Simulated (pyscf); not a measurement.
F–SiH₃ + F–TiH(F)–F → F–Ti(F)(F)–F + silane (SiH₄), a four-centre exchange (singlet surface; F–Si, H–Ti broken, F–Ti, H–Si formed). PySCF, gas phase, ωB97X-D3(BJ)/def2-SVP geometries. Energies in kcal/mol from the separated reactants.

Small-basis levels: PySCF, no dispersion term, spherical d functions. Cost: rough CPU time at the saddle relative to B3LYP/6-31G*+LANL2DZ, from one job on a shared machine.

| level | barrier | reaction energy | cost |
|---|---|---|---|
| HF/6-31G*+LANL2DZ | 18.9 | -22.0 | 0.1 |
| MP2/6-31G*+LANL2DZ | 2.7 | -34.8 | 0.1 |
| SVWN5/6-31G*+LANL2DZ | -13.4 | -31.0 | 1 |
| PBE/6-31G*+LANL2DZ | -1.9 | -29.8 | 2 |
| B3LYP/STO-3G | -34.6 | -71.4 | 0.4 |
| B3LYP/3-21G | -9.2 | -33.7 | 0.7 |
| B3LYP/LANL2DZ | 2.6 | -38.5 | 0.8 |
| M06-2X/6-31G*+LANL2DZ | 4.0 | -19.7 | 2 |
| PBE/def2-SVP | -3.2 | -27.9 | 2 |
| ωB97M-D3(BJ)/def2-TZVP | 9.3 | -16.0 | – |

Against the last row the barrier runs from -43.9 (B3LYP/STO-3G) to +9.6 kcal/mol (HF/6-31G*+LANL2DZ). At SVWN5/6-31G*+LANL2DZ, PBE/6-31G*+LANL2DZ, B3LYP/STO-3G, B3LYP/3-21G, PBE/def2-SVP this geometry lies under one side, so the entry may be no barrier of that level: it is a single point on another level's saddle. ωB97M-D3(BJ)/def2-TZVP has limits of its own. On the reactant side the descent ends in an adduct with a F–Ti contact, 6.9 kcal/mol under the separated species and 11.5 kcal/mol under the saddle at ωB97X-D3(BJ)/def2-TZVP. What is counted as formed (F–Ti) is already present as a longer contact in the reactant adduct; forming that adduct is a step of its own. At ωB97X-D3(BJ) the barrier from the zero used here is 4.6 kcal/mol. This is the saddle that the search found; another between the same sides may lie lower.
